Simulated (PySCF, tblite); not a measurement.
# C2H3N3: protonation, part 2 of 4

tblite 0.8.0 and PySCF 2.14.0. Atoms count from 0.

### 12 Single point (C₂H₃N₃): B3LYP-D3(BJ)/def2-TZVP in cyclohexane

Geometry: B3LYP-D3(BJ)/def2-SVP.

What the job is given:

```
{"job": {"kind": "sp", "xc": "B3LYP", "basis": "def2-TZVP", "d3": "d3bj", "grid": 2, "solvent": "cyclohexane"}, "charge": 0, "multiplicity": 1}
C      1.245908    -0.034545    -0.023731
N      0.536046     1.128543     0.013306
C     -0.714886     0.712541     0.020285
N     -0.742243    -0.641216    -0.011318
N      0.510256    -1.135654    -0.039698
H      2.334765    -0.072278    -0.039625
H     -1.611961     1.330999     0.046916
H     -1.538814    -1.268467    -0.015019
```

The program printed:

```text
final grid: 71512 points
cycle   1  E = -242.3621662885  dE = -1.972e-04  |g| = 2.832e-02  |ddm| = 1.035e-01
cycle   2  E = -242.3616719348  dE =  4.944e-04  |g| = 5.619e-02  |ddm| = 5.656e-02
cycle   3  E = -242.3623643270  dE = -6.924e-04  |g| = 3.479e-03  |ddm| = 3.212e-02
cycle   4  E = -242.3623662686  dE = -1.942e-06  |g| = 1.972e-03  |ddm| = 3.438e-03
cycle   5  E = -242.3623670936  dE = -8.250e-07  |g| = 5.037e-04  |ddm| = 1.503e-03
cycle   6  E = -242.3623671496  dE = -5.595e-08  |g| = 1.191e-04  |ddm| = 4.200e-04
cycle   7  E = -242.3623671520  dE = -2.479e-09  |g| = 5.013e-05  |ddm| = 1.001e-04
converged SCF energy = -242.3623671520
```

Wall time 7.8 s (1 thread of Arm Neoverse N1, shared host).

### 13 Single point (C2H4N3+, c1n[nH]c[nH+]1): B3LYP-D3(BJ)/def2-TZVP in cyclohexane

Geometry: B3LYP-D3(BJ)/def2-SVP.

What the job is given:

```
{"job": {"kind": "sp", "xc": "B3LYP", "basis": "def2-TZVP", "d3": "d3bj", "grid": 2, "solvent": "cyclohexane"}, "charge": 1, "multiplicity": 1}
C      1.280347    -0.140942     0.062396
N      0.533361     0.996606     0.276815
C     -0.756540     0.649565     0.172062
N     -0.750313    -0.649610    -0.095007
N      0.497362    -1.158673    -0.167288
H      2.369289    -0.174111     0.084239
H     -1.626299     1.297027     0.282792
H     -1.557538    -1.258853    -0.241380
H      0.885118     1.933243     0.479027
```

The program printed:

```text
final grid: 76880 points
cycle   1  E = -242.7627697132  dE = -1.057e-04  |g| = 3.178e-02  |ddm| = 1.440e-01
cycle   2  E = -242.7620633679  dE =  7.063e-04  |g| = 6.524e-02  |ddm| = 5.908e-02
cycle   3  E = -242.7630182407  dE = -9.549e-04  |g| = 3.986e-03  |ddm| = 3.573e-02
cycle   4  E = -242.7630213197  dE = -3.079e-06  |g| = 1.875e-03  |ddm| = 3.163e-03
cycle   5  E = -242.7630221078  dE = -7.882e-07  |g| = 2.842e-04  |ddm| = 1.111e-03
cycle   6  E = -242.7630221217  dE = -1.386e-08  |g| = 1.194e-04  |ddm| = 2.261e-04
cycle   7  E = -242.7630221243  dE = -2.557e-09  |g| = 3.240e-05  |ddm| = 9.181e-05
converged SCF energy = -242.7630221243
```

Run time: 8.9 s. Hardware: 1 thread of Arm Neoverse N1, shared host.

### 14 Relaxing the molecule with GFN2-xTB

This step treats C₂H₄N₃+, `C1=[N+]=CNN1`.

What the job is given:

```
{"job": {"kind": "relax", "xc": "GFN2-xTB", "basis": "xTB"}, "charge": 1, "multiplicity": 1}
C      1.262200    -0.040700    -0.029000
N      0.525300     1.137200    -0.009700
C     -0.697400     0.704900     0.023500
N     -0.744700    -0.626600    -0.031900
N      0.507000    -1.139500    -0.028400
H      2.323800    -0.074000    -0.048400
H     -1.611500     1.336800     0.035900
H     -1.527400    -1.259500    -0.010000
H      0.923700    -2.092700    -0.164400
```

The program printed:

```text
step      E/eV     max force
  0    -397.58324    3.309
  1    -397.78496    1.487
  2    -397.85999    0.898
  3    -397.90836    0.633
  4    -397.92123    0.390
  5    -397.92642    0.352
  6    -397.93158    0.238
  7    -397.93662    0.221
  8    -397.94051    0.167
  9    -397.94212    0.095
 10    -397.94257    0.042
 11    -397.94273    0.033
 12    -397.94285    0.035
 13    -397.94295    0.038
 14    -397.94306    0.029
 15    -397.94317    0.033
 16    -397.94328    0.034
 17    -397.94337    0.036
 18    -397.94343    0.025
 19    -397.94346    0.014
 20    -397.94348    0.010
 21    -397.94349    0.012
 22    -397.94350    0.008
```

The steps of the relaxation:

| step | energy from step 0 (eV) | largest force (eV/Å) |
| --- | --- | --- |
| 0 | 0.0000 | 3.3086 |
| 1 | -0.2017 | 1.4875 |
| 2 | -0.2767 | 0.8982 |
| 3 | -0.3251 | 0.6329 |
| 4 | -0.3380 | 0.3901 |
| 5 | -0.3432 | 0.3517 |
| 6 | -0.3483 | 0.2384 |
| 7 | -0.3534 | 0.2208 |
| 8 | -0.3573 | 0.1671 |
| 9 | -0.3589 | 0.0950 |
| 10 | -0.3593 | 0.0422 |
| 11 | -0.3595 | 0.0328 |
| 12 | -0.3596 | 0.0355 |
| 13 | -0.3597 | 0.0375 |
| 14 | -0.3598 | 0.0286 |
| 15 | -0.3599 | 0.0329 |
| 16 | -0.3600 | 0.0345 |
| 17 | -0.3601 | 0.0362 |
| 18 | -0.3602 | 0.0252 |
| 19 | -0.3602 | 0.0136 |
| 20 | -0.3602 | 0.0102 |
| 21 | -0.3603 | 0.0117 |
| 22 | -0.3603 | 0.0082 |

Close pairs (by a distance rule), those that changed most:

| bond | before (Å) | after (Å) | change (Å) |
| --- | --- | --- | --- |
| C0–N1 | 1.390 | 1.317 | -0.073 |
| C2–H6 | 1.111 | 1.075 | -0.037 |
| N4–H8 | 1.049 | 1.015 | -0.034 |
| N1–C2 | 1.297 | 1.317 | +0.020 |
| C0–H5 | 1.062 | 1.075 | +0.012 |
| N3–H7 | 1.007 | 1.015 | +0.008 |
| N3–N4 | 1.353 | 1.346 | -0.007 |
| C0–N4 | 1.333 | 1.336 | +0.003 |

The final coordinates are the input of the step that follows.

### 15 Vibrational analysis with GFN2-xTB

What the job is given:

```
{"job": {"kind": "ir", "xc": "GFN2-xTB", "basis": "xTB"}, "charge": 1, "multiplicity": 1}
C      1.293190     0.000555    -0.041471
N      0.547190     1.084588     0.008754
C     -0.702210     0.668618     0.015397
N     -0.749902    -0.665972    -0.029645
N      0.525917    -1.093190    -0.066195
H      2.367841    -0.000775    -0.059201
H     -1.559420     1.315555     0.052869
H     -1.550535    -1.290093    -0.037410
H      0.788777    -2.073192    -0.105540
```

The program printed:

```text
mode    cm-1     km/mol
  1     584.9      0.00
  2     614.4      0.06
  3     645.1     24.51
  4     665.1    230.97
  5     851.3     26.74
  6     884.5      0.00
  7     893.7     14.08
  8     903.5      9.37
  9    1036.9     73.24
 10    1061.6     36.83
 11    1111.0      3.07
 12    1127.3     33.10
 13    1212.2      3.73
 14    1313.8     31.67
 15    1363.8      3.64
 16    1421.5     48.00
 17    1446.0     74.19
 18    3147.9     86.42
 19    3152.3     24.80
 20    3348.6    100.31
 21    3361.7    212.69
ZPE 180.319  H(298)-E 192.784  G(298)-E 112.979 kJ/mol  S 267.67 J/(mol K)
```

Which atoms move in the most intense modes:

| cm⁻¹ | km/mol | atoms |
| --- | --- | --- |
| 665 | 231.0 | H8 43 %, H7 40 % |
| 1037 | 73.2 | H6 32 %, H5 31 % |
| 1062 | 36.8 | H7 18 %, H5 18 %, H6 18 %, H8 18 % |
| 1422 | 48.0 | N1 33 %, C2 15 %, C0 15 %, N3 13 % |
| 1446 | 74.2 | C2 31 %, C0 31 %, N1 28 % |
| 3148 | 86.4 | H5 66 %, H6 26 % |
| 3349 | 100.3 | H8 56 %, H7 37 % |
| 3362 | 212.7 | H7 56 %, H8 37 % |

### 16 Optimising the geometry at B3LYP-D3(BJ)/def2-SVP

This step treats C2H4N3+, `C1=[N+]=CNN1`.

The job, as its differences from that of step 15:

```diff
@@ -1,2 +1,2 @@
-{"job": {"kind": "ir", "xc": "GFN2-xTB", "basis": "xTB"}, "charge": 1, "multiplicity": 1}
+{"job": {"xc": "B3LYP", "basis": "def2-SVP", "d3": "d3bj", "grid": 1, "kind": "geom"}, "charge": 1, "multiplicity": 1}
 C      1.293190     0.000555    -0.041471
```

The program printed:

```text
step   0  E = -242.42001584  max force = 0.016244
step   1  E = -242.42136210  max force = 0.003522
step   2  E = -242.42139926  max force = 0.000337
step   3  E = -242.42140019  max force = 0.000037
optimisation converged
```

It took 14 s on 1 thread of Arm Neoverse N1, shared host.

Relaxation path:

| step | energy from step 0 (eV) | largest force component (eV/Å) |
| --- | --- | --- |
| 0 | 0.0000 | 0.8353 |
| 1 | -0.0366 | 0.1811 |
| 2 | -0.0376 | 0.0173 |
| 3 | -0.0377 | 0.0019 |

Close pairs (by a distance rule), those that changed most:

| bond | before (Å) | after (Å) | change (Å) |
| --- | --- | --- | --- |
| C2–H6 | 1.075 | 1.092 | +0.017 |
| C0–H5 | 1.075 | 1.092 | +0.017 |
| C0–N1 | 1.317 | 1.329 | +0.012 |
| N1–C2 | 1.317 | 1.329 | +0.012 |
| C2–N3 | 1.336 | 1.343 | +0.007 |
| C0–N4 | 1.336 | 1.343 | +0.007 |
| N3–H7 | 1.015 | 1.021 | +0.006 |
| N4–H8 | 1.015 | 1.021 | +0.006 |

The next job starts from the end point, and lists it.

| at the end point | value |
| --- | --- |
| point group (found at 0.08 Å tolerance) | C2v |
| rotational constants (GHz, main isotopes) | 9.793, 9.472, 4.815 |

### 17 Harmonic vibrations (C2H4N3+, C1=[N+]=CNN1): B3LYP-D3(BJ)/def2-SVP

What the job is given:

```
{"job": {"xc": "B3LYP", "basis": "def2-SVP", "d3": "d3bj", "grid": 2, "kind": "hessian"}, "charge": 1, "multiplicity": 1}
C      1.302668     0.013131    -0.036101
N      0.552929     1.109289     0.018552
C     -0.705215     0.681090     0.018866
N     -0.748691    -0.660537    -0.034453
N      0.531709    -1.086513    -0.069427
H      2.393383    -0.030249    -0.053302
H     -1.603982     1.299618     0.056183
H     -1.541469    -1.304332    -0.048801
H      0.779543    -2.076435    -0.112459
```

The program printed:

```text
coarse grid: 7840 points
cycle   1  E = -242.3236395029  dE =  1.321e+00  |g| = 4.973e-01  |ddm| = 3.293e+00
cycle   2  E = -242.1628893442  dE =  1.608e-01  |g| = 9.781e-01  |ddm| = 1.317e+00
cycle   3  E = -242.3885001202  dE = -2.256e-01  |g| = 6.188e-02  |ddm| = 8.436e-01
cycle   4  E = -242.3890345017  dE = -5.344e-04  |g| = 3.764e-02  |ddm| = 8.039e-02
cycle   5  E = -242.3893298178  dE = -2.953e-04  |g| = 1.301e-02  |ddm| = 3.785e-02
cycle   6  E = -242.3893660308  dE = -3.621e-05  |g| = 2.925e-03  |ddm| = 1.135e-02
cycle   7  E = -242.3893679867  dE = -1.956e-06  |g| = 2.224e-04  |ddm| = 2.599e-03
final grid: 76880 points
cycle   8  E = -242.4214002457  dE = -2.442e-05  |g| = 4.062e-03  |ddm| = 1.741e-02
cycle   9  E = -242.4213974118  dE =  2.834e-06  |g| = 5.613e-03  |ddm| = 7.542e-03
cycle  10  E = -242.4214040029  dE = -6.591e-06  |g| = 9.099e-04  |ddm| = 4.368e-03
cycle  11  E = -242.4214041963  dE = -1.934e-07  |g| = 2.975e-04  |ddm| = 1.010e-03
cycle  12  E = -242.4214042131  dE = -1.682e-08  |g| = 1.339e-04  |ddm| = 2.894e-04
cycle  13  E = -242.4214042168  dE = -3.702e-09  |g| = 2.126e-05  |ddm| = 1.021e-04
cycle  14  E = -242.4214042169  dE = -9.322e-11  |g| = 5.216e-06  |ddm| = 1.840e-05
converged SCF energy = -242.4214042169

mode    cm-1
  1     538.9
  2     619.4
  3     633.4
  4     670.4
  5     922.6
  6     943.4
  7     947.2
  8     989.4
  9    1108.9
 10    1112.7
 11    1212.2
 12    1251.1
 13    1296.8
 14    1420.3
 15    1476.6
 16    1536.2
 17    1558.5
 18    3255.5
 19    3259.3
 20    3561.9
 21    3573.6
ZPE 190.734  H(298)-E 203.018  G(298)-E 123.369 kJ/mol  S 267.14 J/(mol K)
```

Wall time 2 min (1 thread of Arm Neoverse N1, shared host); peak memory 1.4 GiB.

Zero-point energy 190.73 kJ/mol (xTB gave 180.32).

### 18 Single point (C₂H₄N₃+, C1=[N+]=CNN1): B3LYP-D3(BJ)/def2-TZVP

Geometry: B3LYP-D3(BJ)/def2-SVP.

The job, as its differences from that of step 17:

```diff
@@ -1,2 +1,2 @@
-{"job": {"xc": "B3LYP", "basis": "def2-SVP", "d3": "d3bj", "grid": 2, "kind": "hessian"}, "charge": 1, "multiplicity": 1}
+{"job": {"kind": "sp", "xc": "B3LYP", "basis": "def2-TZVP", "d3": "d3bj", "grid": 2}, "charge": 1, "multiplicity": 1}
 C      1.302668     0.013131    -0.036101
```

The program printed:

```text
coarse grid: 7840 points
cycle   1  E = -242.6365993662  dE =  1.338e+00  |g| = 4.940e-01  |ddm| = 2.333e+00
cycle   2  E = -242.4679261654  dE =  1.687e-01  |g| = 1.008e+00  |ddm| = 1.039e+00
cycle   3  E = -242.6993154886  dE = -2.314e-01  |g| = 6.081e-02  |ddm| = 6.905e-01
cycle   4  E = -242.6997704570  dE = -4.550e-04  |g| = 3.838e-02  |ddm| = 5.892e-02
cycle   5  E = -242.7000409565  dE = -2.705e-04  |g| = 1.425e-02  |ddm| = 2.749e-02
cycle   6  E = -242.7000837179  dE = -4.276e-05  |g| = 3.470e-03  |ddm| = 8.796e-03
cycle   7  E = -242.7000862682  dE = -2.550e-06  |g| = 4.072e-04  |ddm| = 2.281e-03
final grid: 76880 points
cycle   8  E = -242.6917159766  dE = -4.268e-05  |g| = 4.820e-03  |ddm| = 4.135e-02
cycle   9  E = -242.6917126013  dE =  3.375e-06  |g| = 6.311e-03  |ddm| = 6.323e-03
cycle  10  E = -242.6917202913  dE = -7.690e-06  |g| = 1.254e-03  |ddm| = 3.588e-03
cycle  11  E = -242.6917206090  dE = -3.177e-07  |g| = 4.730e-04  |ddm| = 1.004e-03
cycle  12  E = -242.6917206552  dE = -4.622e-08  |g| = 1.599e-04  |ddm| = 3.279e-04
cycle  13  E = -242.6917206600  dE = -4.815e-09  |g| = 3.899e-05  |ddm| = 9.477e-05
converged SCF energy = -242.6917206600
```

Run time: 9.9 s. Hardware: 1 thread of Arm Neoverse N1, shared host.

### 19 Single point (C₂H₄N₃+, C1=[N+]=CNN1): B3LYP-D3(BJ)/def2-TZVP in cyclohexane

Geometry: B3LYP-D3(BJ)/def2-SVP.

The job, as its differences from that of step 18:

```diff
@@ -1,2 +1,2 @@
-{"job": {"kind": "sp", "xc": "B3LYP", "basis": "def2-TZVP", "d3": "d3bj", "grid": 2}, "charge": 1, "multiplicity": 1}
+{"job": {"kind": "sp", "xc": "B3LYP", "basis": "def2-TZVP", "d3": "d3bj", "grid": 2, "solvent": "cyclohexane"}, "charge": 1, "multiplicity": 1}
 C      1.302668     0.013131    -0.036101
```

The program printed:

```text
final grid: 76880 points
cycle   1  E = -242.7467080045  dE = -2.789e-05  |g| = 4.697e-02  |ddm| = 1.234e-01
cycle   2  E = -242.7449450080  dE =  1.763e-03  |g| = 1.016e-01  |ddm| = 8.973e-02
cycle   3  E = -242.7472602014  dE = -2.315e-03  |g| = 3.761e-03  |ddm| = 5.550e-02
cycle   4  E = -242.7472635585  dE = -3.357e-06  |g| = 1.420e-03  |ddm| = 3.266e-03
cycle   5  E = -242.7472639620  dE = -4.034e-07  |g| = 3.225e-04  |ddm| = 9.107e-04
cycle   6  E = -242.7472639812  dE = -1.929e-08  |g| = 9.770e-05  |ddm| = 2.214e-04
cycle   7  E = -242.7472639833  dE = -2.061e-09  |g| = 9.261e-06  |ddm| = 6.522e-05
converged SCF energy = -242.7472639833
```

Wall time 9.2 s (1 thread of Arm Neoverse N1, shared host).

### 20 Optimising the geometry with GFN2-xTB

This step treats C₂H₄N₃+, `C1=NC=N[NH2+]1`.

What the job is given:

```
{"job": {"kind": "relax", "xc": "GFN2-xTB", "basis": "xTB"}, "charge": 1, "multiplicity": 1}
C      1.262200    -0.040700    -0.029000
N      0.525300     1.137200    -0.009700
C     -0.697400     0.704900     0.023500
N     -0.744700    -0.626600    -0.031900
N      0.507000    -1.139500    -0.028400
H      2.323800    -0.074000    -0.048400
H     -1.611500     1.336800     0.035900
H     -1.527400    -1.259500    -0.010000
H     -0.691200    -0.756300     1.021000
```

The program printed:

```text
step      E/eV     max force
  0    -394.44912    5.399
  1    -395.07617    2.591
  2    -395.32159    1.971
  3    -395.49163    1.347
  4    -395.57078    1.185
  5    -395.64108    0.961
  6    -395.73269    0.855
  7    -395.78597    0.988
  8    -395.84300    0.728
  9    -395.88242    0.574
 10    -395.92483    0.651
 11    -395.96130    0.606
 12    -395.98317    0.416
 13    -395.99319    0.294
 14    -395.99671    0.213
 15    -395.99865    0.103
 16    -395.99967    0.075
 17    -396.00007    0.064
 18    -396.00070    0.079
 19    -396.00108    0.057
 20    -396.00132    0.032
 21    -396.00143    0.026
 22    -396.00149    0.024
 23    -396.00153    0.017
 24    -396.00156    0.011
 25    -396.00157    0.010
```

Along the way:

| step | energy from step 0 (eV) | largest force (eV/Å) |
| --- | --- | --- |
| 0 | 0.0000 | 5.3987 |
| 1 | -0.6270 | 2.5908 |
| 2 | -0.8725 | 1.9706 |
| 3 | -1.0425 | 1.3468 |
| 4 | -1.1217 | 1.1852 |
| 5 | -1.1920 | 0.9607 |
| 6 | -1.2836 | 0.8553 |
| 7 | -1.3369 | 0.9884 |
| 8 | -1.3939 | 0.7275 |
| 9 | -1.4333 | 0.5742 |
| 10 | -1.4757 | 0.6506 |
| 11 | -1.5122 | 0.6057 |
| 12 | -1.5340 | 0.4162 |
| 13 | -1.5441 | 0.2937 |
| 14 | -1.5476 | 0.2131 |
| 15 | -1.5495 | 0.1027 |
| 16 | -1.5505 | 0.0748 |
| 17 | -1.5510 | 0.0644 |
| 18 | -1.5516 | 0.0787 |
| 19 | -1.5520 | 0.0570 |
| 20 | -1.5522 | 0.0316 |
| 21 | -1.5523 | 0.0262 |
| 22 | -1.5524 | 0.0244 |
| 23 | -1.5524 | 0.0170 |
| 24 | -1.5524 | 0.0110 |
| 25 | -1.5525 | 0.0099 |

Distances of close pairs at the start and the end, largest changes first:

| bond | before (Å) | after (Å) | change (Å) |
| --- | --- | --- | --- |
| C2–N3 | 1.333 | 1.520 | +0.186 |
| N3–N4 | 1.353 | 1.413 | +0.060 |
| C0–N4 | 1.333 | 1.273 | -0.060 |
| N1–C2 | 1.297 | 1.248 | -0.050 |
| C2–H6 | 1.111 | 1.074 | -0.038 |
| N3–H7 | 1.007 | 1.037 | +0.030 |
| N3–H8 | 1.062 | 1.037 | -0.025 |
| C0–H5 | 1.062 | 1.076 | +0.014 |

The next job starts from the end point, and lists it.

### 21 Vibrational analysis with GFN2-xTB

What the job is given:

```
{"job": {"kind": "ir", "xc": "GFN2-xTB", "basis": "xTB"}, "charge": 1, "multiplicity": 1}
C      1.278297    -0.048751    -0.106634
N      0.509663     1.116826    -0.180755
C     -0.674186     0.797989     0.050598
N     -0.739188    -0.699119     0.304928
N      0.609330    -1.097228     0.165526
H      2.341978    -0.040319    -0.268083
H     -1.549721     1.418800     0.078972
H     -1.337845    -1.212824    -0.367992
H     -1.092307    -0.952882     1.246379
```

The program printed:

```text
mode    cm-1     km/mol
  1     398.5     50.25
  2     567.9     37.75
  3     665.4     46.73
  4     698.9     46.66
  5     850.5     37.65
  6     863.8      2.94
  7     868.0     20.28
  8     892.6      1.31
  9     951.3     64.20
 10     983.1      0.06
 11    1019.6     46.88
 12    1071.7      1.81
 13    1111.4    105.33
 14    1172.9     18.80
 15    1356.6    151.99
 16    1551.6     19.50
 17    1672.4     99.38
 18    3090.0    148.29
 19    3117.0    165.62
 20    3140.7     65.49
 21    3151.2     31.32
ZPE 174.624  H(298)-E 187.630  G(298)-E 105.108 kJ/mol  S 276.78 J/(mol K)
```

The strongest bands and the atoms that carry them (share of the mass-weighted mode):

| cm⁻¹ | km/mol | atoms |
| --- | --- | --- |
| 398 | 50.2 | H7 25 %, H8 25 %, N4 17 %, C2 12 % |
| 951 | 64.2 | N4 43 %, N3 26 % |
| 1111 | 105.3 | H8 37 %, H7 37 %, N3 13 % |
| 1357 | 152.0 | H8 47 %, H7 47 % |
| 1672 | 99.4 | N1 40 %, C2 40 % |
| 3090 | 148.3 | H8 49 %, H7 43 % |
| 3117 | 165.6 | H7 49 %, H8 44 % |
| 3141 | 65.5 | H5 83 % |

### 22 Relaxing the molecule at B3LYP-D3(BJ)/def2-SVP

This step treats C2H4N3+, `C1=NC=N[NH2+]1`.

The job, as its differences from that of step 21:

```diff
@@ -1,2 +1,2 @@
-{"job": {"kind": "ir", "xc": "GFN2-xTB", "basis": "xTB"}, "charge": 1, "multiplicity": 1}
+{"job": {"xc": "B3LYP", "basis": "def2-SVP", "d3": "d3bj", "grid": 1, "kind": "geom"}, "charge": 1, "multiplicity": 1}
 C      1.278297    -0.048751    -0.106634
```

The program printed:

```text
step   0  E = -242.35136576  max force = 0.038975
step   1  E = -242.35447489  max force = 0.004923
step   2  E = -242.35453443  max force = 0.001195
step   3  E = -242.35453828  max force = 0.000282
optimisation converged
```

Wall time 15 s (1 thread of Arm Neoverse N1, shared host).

Along the way:

| step | energy from step 0 (eV) | largest force component (eV/Å) |
| --- | --- | --- |
| 0 | 0.0000 | 2.0042 |
| 1 | -0.0846 | 0.2532 |
| 2 | -0.0862 | 0.0614 |
| 3 | -0.0863 | 0.0145 |

Close pairs (by a distance rule), those that changed most:

| bond | before (Å) | after (Å) | change (Å) |
| --- | --- | --- | --- |
| N3–N4 | 1.413 | 1.453 | +0.040 |
| C0–N1 | 1.398 | 1.419 | +0.021 |
| C2–H6 | 1.074 | 1.094 | +0.021 |
| C0–H5 | 1.076 | 1.093 | +0.017 |
| C2–N3 | 1.520 | 1.503 | -0.017 |
| N1–C2 | 1.248 | 1.262 | +0.014 |
| C0–N4 | 1.273 | 1.286 | +0.013 |
| N3–H7 | 1.037 | 1.039 | +0.002 |

The next job starts from the end point, and lists it.

| at the end point | value |
| --- | --- |
| point group (found at 0.08 Å tolerance) | Cs |
| rotational constants (GHz, main isotopes) | 9.386, 8.788, 4.655 |

(Continued in part 3 of 4.)
